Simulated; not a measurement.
Input file for the program: R-wB97M-V/def2-TZVPPD on CH3Cl (SMILES CCl) with ghost functions. Files ending in .json are basis or fitting sets from the Basis Set Exchange.

Input:
```yaml
crystal:
  periodic: [false, false, false]
  atoms:
    - {symbol: C, position_ang: [-0.64849717, -0.93590725, -0.17722569]}
    - {symbol: Cl, position_ang: [0.28490368, 0.60188261, -0.15698502]}
    - {symbol: H, position_ang: [-1.61082673, -0.73619874, -0.63785512]}
    - {symbol: H, position_ang: [-0.08566876, -1.66041782, -0.75727151]}
    - {symbol: H, position_ang: [-0.76877939, -1.26738331, 0.84976868]}
basis:
  gaussian:
    orbitals: def2-TZVPPD.json
    ghost_atoms:
      - {symbol: C, position_ang: [0.37920482, 0.31950315, 2.99992789]}
      - {symbol: O, position_ang: [-0.23304750, -0.70857267, 3.11466937]}
      - {symbol: H, position_ang: [-0.12128173, 1.30480597, 3.01425526]}
      - {symbol: H, position_ang: [1.47788272, 0.33747794, 2.88108987]}
hamiltonian:
  xc: {name: wB97M-V}
scf: {lower_state_search: off}
```

### Question
Predict the final total energy.

### Answer
-500.0872 hartree.

### Question
How many basis functions does it have, and what does it roughly cost on one machine?

### Answer
250 functions; around 8 core-seconds (rough).
